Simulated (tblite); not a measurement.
# C2H3ClFN (SMILES N/C=C(\F)Cl) at IPEA1-xTB

What is the energy change on altering one bond length of C2H3ClFN at IPEA1-xTB? 

The calculation is run with tblite 0.8.0.

30 further runs of the same task are left out: 30 set aside as unsound or not needed.

## Step 1: The molecule

C2H3ClFN: 8 atoms, total charge 0, spin state singlet. SMILES: `N/C=C(\F)Cl`. The shape is that of a GFN2-xTB optimisation. This is one conformer, not always the lowest.

Bond lengths: N1–C2 1.378 Å, C2–C3 1.332 Å, C3–F4 1.354 Å, C3–Cl5 1.718 Å, N1–H6 1.007 Å, N1–H7 1.009 Å, C2–H8 1.078 Å. Angles: N1–C2–C3 124.4°, C2–C3–F4 121.6°, C2–C3–Cl5 125.0°, F4–C3–Cl5 113.4°, N1–C2–H8 116.6°, C3–C2–H8 118.8°, C2–N1–H6 115.8°, C2–N1–H7 114.8°, H6–N1–H7 114.1°.

## Step 2: Energy and gradient at IPEA1-xTB

The input, job.py:

```python
import json
import numpy as np
from tblite.interface import Calculator

symbols = ["N", "C", "C", "F", "Cl", "H", "H", "H"]
numbers = np.array([7, 6, 6, 9, 17, 1, 1, 1])
positions = np.array([
    [0.012160, 0.931110, 0.944670],
    [-0.479130, 0.078220, -0.020400],
    [0.279200, -0.655190, -0.833940],
    [1.627100, -0.687780, -0.709080],
    [-0.308690, -1.608880, -2.136090],
    [-0.573540, 1.063070, 1.753090],
    [0.990550, 0.808530, 1.160810],
    [-1.547650, 0.070920, -0.159060],
]) / 0.52917721

xtb = Calculator("IPEA1-xTB", numbers, positions, charge=0, uhf=0)
xtb.set("accuracy", 0.1)
xtb.add("spin-polarization", 1.0)
result = xtb.singlepoint()

print(f"Energy: {result.get('energy') * 627.5095:.8f} kcal/mol")
eps = np.atleast_2d(result.get("orbital-energies")) * 27.211386
occ = np.atleast_2d(result.get("orbital-occupations"))
filled = occ.sum(axis=0) if eps.shape[0] == 1 else occ[0]
homo = np.nonzero(filled > 0.5)[0].max()
print("  MO   occupation   energy/eV")
for i in range(max(0, homo - 4), min(eps.shape[1], homo + 5)):
    print(f"{i + 1:4d} {filled[i]:10.4f} {eps[0, i]:12.4f}")
mu = result.get("dipole") * 2.541746
print(f"Dipole moment: {np.linalg.norm(mu):.4f} D, components " + " ".join(f"{c:.4f}" for c in mu))
q = result.get("charges")
g = result.get("gradient")
print("atom     charge      dE/dx        dE/dy        dE/dz   (Eh/bohr)")
for i, s in enumerate(symbols):
    print(f"{s:<2}{i + 1:<3} {q[i]:9.4f} {g[i, 0]:12.7f} {g[i, 1]:12.7f} {g[i, 2]:12.7f}")
print(f"gradient norm {np.linalg.norm(g):.6f} Eh/bohr")
out = {k: np.asarray(result.get(k)).tolist() for k in ("energy", "gradient", "charges", "dipole", "orbital-energies", "orbital-occupations")}
out.update(symbols=symbols, positions=(positions * 0.529177210903).tolist())
json.dump(out, open("results.json", "w"))
```

On the command line:

```bash
$ python job.py
```

The program printed:

```text
------------------------------------------------------------
  cycle        total energy    energy error   density error
------------------------------------------------------------
      1     -19.87814329282  -2.0068495E+01   3.7048126E-01
      2     -19.99278807598  -1.1464478E-01   2.0998902E-01
      3     -19.86710883714   1.2567924E-01   1.6367386E-01
      4     -20.01132965909  -1.4422082E-01   6.5946834E-02
      5     -20.05138405374  -4.0054395E-02   6.5449633E-03
      6     -20.05155242599  -1.6837226E-04   1.6891094E-03
      7     -20.05156471072  -1.2284724E-05   8.0740416E-04
      8     -20.05156881994  -4.1092187E-06   2.7335484E-04
      9     -20.05156907238  -2.5244667E-07   7.3750545E-05
     10     -20.05156910196  -2.9578690E-08   7.9235559E-06
     11     -20.05156910239  -4.2730619E-10   9.7703175E-07
------------------------------------------------------------

 total:                                   0.020 sec
Energy: -12582.55010166 kcal/mol
  MO   occupation   energy/eV
  11     1.0000     -14.3133
  12     1.0000     -13.9651
  13     1.0000     -13.2477
  14     1.0000     -12.9143
  15     1.0000     -10.4343
  16     0.0000      -6.4078
  17     0.0000      -5.2543
  18     0.0000      -5.0246
  19     0.0000      -1.5463
Dipole moment: 4.4135 D, components -1.6003 1.7318 3.7308
atom     charge      dE/dx        dE/dy        dE/dz   (Eh/bohr)
N 1     -0.2953   -0.0006226    0.0052463    0.0118941
C 2      0.0355   -0.0026682    0.0055783    0.0113729
C 3      0.1227    0.0001919    0.0072742    0.0044868
F 4     -0.1730    0.0133522    0.0010525    0.0059713
Cl5     -0.1243   -0.0115032   -0.0162329   -0.0218439
H 6      0.1835    0.0039033   -0.0019341   -0.0073757
H 7      0.1777   -0.0051673   -0.0000860   -0.0034494
H 8      0.0731    0.0025137   -0.0008982   -0.0010560
gradient norm 0.040228 Eh/bohr
```

Run time: 0.33 s. Hardware: 1 thread of Intel Xeon at 2.50GHz (Skylake/Cascade Lake), shared host.

## Step 3: The distorted shape at the same level

The input, job.py:

```python
"""IPEA1-xTB energy and gradient with ASE"""
import json
import numpy as np
from ase import Atoms
from ase.units import Bohr
from tblite.ase import TBLite
from ase.units import kcal, mol as mol_
from ase.units import Debye

atoms = Atoms(["N", "C", "C", "F", "Cl", "H", "H", "H"], positions=Bohr * np.array([
    [0.628825, 1.763681, 1.863788],
    [-0.299578, 0.151953, 0.040070],
    [1.133458, -1.233991, -1.497298],
    [3.680620, -1.295577, -1.261347],
    [0.022507, -3.036204, -3.958005],
    [-0.477987, 2.013050, 3.391480],
    [2.477714, 1.532039, 2.272233],
    [-2.924635, 0.134019, -0.300580],
]))
start = atoms.get_positions()

atoms.calc = TBLite(
    method="IPEA1-xTB",
    multiplicity=1,
    accuracy=0.1,
    spin_polarization=1.0,
    verbosity=0,
)
print(f"Energy: {atoms.get_potential_energy() / (kcal / mol_):.6f} kcal/mol")
print(f"Dipole: {np.linalg.norm(atoms.get_dipole_moment()) / Debye:.4f} D")
for a, q in zip(atoms, atoms.get_charges()):
    print(f"{a.symbol}{a.index + 1} {q:+.4f}")
print("Forces (eV/angstrom):")
for a, F in zip(atoms, atoms.get_forces()):
    print(f"{a.symbol:<2} {F[0]:11.6f} {F[1]:11.6f} {F[2]:11.6f}")
json.dump(dict(energy=atoms.get_potential_energy(), forces=atoms.get_forces().tolist(), dipole=atoms.get_dipole_moment().tolist(), charges=atoms.get_charges().tolist(),
               symbols=atoms.get_chemical_symbols(), start=start.tolist(), final=atoms.positions.tolist()), open("results.json", "w"))
```

On the command line:

```bash
$ python job.py
```

The program printed:

```text
Energy: -12549.787081 kcal/mol
Dipole: 4.3860 D
N1 -0.2948
C2 +0.0439
C3 +0.1221
F4 -0.1686
Cl5 -0.1245
H6 +0.1773
H7 +0.1827
H8 +0.0619
Forces (eV/angstrom):
N    -0.656167   -0.405269   -0.863251
C    -5.453937   -0.226414   -1.177165
C    -0.711749   -0.309984   -0.279487
F    -0.737026   -0.004807   -0.229190
Cl    0.618042    0.812234    1.104787
H    -0.174204    0.120037    0.399630
H     0.285489   -0.072313    0.126737
H     6.829552    0.086517    0.917939
```

It took 0.43 s on 1 thread of Intel Xeon at 2.50GHz (Skylake/Cascade Lake), shared host.

## Step 4: Outcome

Level: IPEA1-xTB.

| quantity | value |
| --- | --- |
| first shape: total energy | -20.05157 Eh |
| first shape: dipole moment | 4.41 D |
| first shape: HOMO energy | -10.43 eV |
| first shape: LUMO energy | -6.41 eV |
| first shape: HOMO–LUMO gap | 4.03 eV |
| first shape: largest force on an atom | 1.519 eV/Å |
| distorted shape: total energy | -19.99936 Eh |
| distorted shape: dipole moment | 4.39 D |
| distorted shape: largest force on an atom | 6.892 eV/Å |
| energy change with the C2–H8 bond stretched from 1.078 to 1.401 Å | 1.421 eV |

What this shows: With the C2–H8 bond stretched from 1.078 to 1.401 Å the energy rises by 1.42 eV (33 kcal/mol). The first shape isn't relaxed at this level, so the change isn't measured from a minimum. The largest force (first shape) is 1.52 eV/Å: the shape isn't a stationary point for this species at this level. Mulliken charges (distorted shape) run from -0.29 on N1 to +0.18 on H7.
